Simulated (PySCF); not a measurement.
An unknown gives this computed stick spectrum. Computed with TDDFT CAM-B3LYP/def2-SVPD, vertical, gas phase, core orbitals frozen in the response in PySCF. Geometries: PBE0-D3(BJ)/def2-SVP, one conformer each.

| state | E (eV) | f | main configurations (H = HOMO, L = LUMO) |
| --- | --- | --- | --- |
| S1 | 6.82 | 0.0080 | H→L (91%) |
| S2 | 7.94 | 0.017 | H→L+1 (76%) |
| S3 | 8.18 | 0.014 | H-1→L (86%) |
| S4 | 8.23 | 0.039 | H→L+2 (62%), H→L+3 (20%), H→L+1 (10%) |
| S5 | 8.55 | 0.0052 | H→L+3 (68%), H→L+2 (24%) |
| S6 | 8.70 | 0.021 | H-1→L+1 (88%) |

Orbital energies (eV): HOMO-3 -11.00, HOMO-2 -10.66, HOMO-1 -10.08, HOMO -9.12, LUMO 1.23, LUMO+1 1.65, LUMO+2 2.12.

Task: Which candidate is it? All have the formula C4H8O.
A. `C=C[C@@H](C)O`
B. `OC1CCC1`
C. `CC(C)C=O`
D. `C=C(C)OC`
E. `OCC1CC1`

Result: B. Its S1 lies at 6.82 eV; the nearest of the others has S1 at 7.14 eV. S1 is HOMO→LUMO (91%). Löwdin shares by element: HOMO oxygen 46%, carbon 33% or more, hydrogen 6% or more (atoms not listed hold the other 16%); LUMO oxygen 32%, hydrogen 30% or more, carbon 14% or more (atoms not listed hold the other 24%). At the same level the other candidates give, for their lowest levels:
- `CC(C)C=O`: 4.32 eV (f 0.000); 7.26 eV (f 0.018); 8.14 eV (f 0.033); 8.17 eV (f 0.057); 8.27 eV (f 0.016); T1 3.73 eV; HOMO -8.91, LUMO 0.40 eV
- `C=C[C@@H](C)O`: 7.14 eV (f 0.138); 7.26 eV (f 0.085); 7.39 eV (f 0.081); 7.62 eV (f 0.167); 7.91 eV (f 0.007); HOMO -8.93, LUMO 1.09 eV
- `C=C(C)OC`: 6.36 eV (f 0.031); 7.00 eV (f 0.318); 7.02 eV (f 0.005); 7.39 eV (f 0.004); 7.86 eV (f 0.013); T1 4.41 eV; HOMO -7.89, LUMO 1.39 eV
- `OCC1CC1`: 7.16 eV (f 0.009); 8.11 eV (f 0.008); 8.17 eV (f 0.007); 8.31 eV (f 0.030); 8.41 eV (f 0.013); T1 6.85 eV; HOMO -9.32, LUMO 1.33 eV

The values belong to the conformer `[OH:1][CH:2]1[CH2:3][CH2:4][CH2:5]1`: H–O1–C2–C3 77°.
Triplets come from the Tamm–Dancoff approximation.

Cost: 5 timed runs behind this (TDDFT CAM-B3LYP/def2-SVPD; inputs of 13 atoms) needed 34 s to 2.1 min of wall time each (median 46 s), on one thread (processor not recorded).
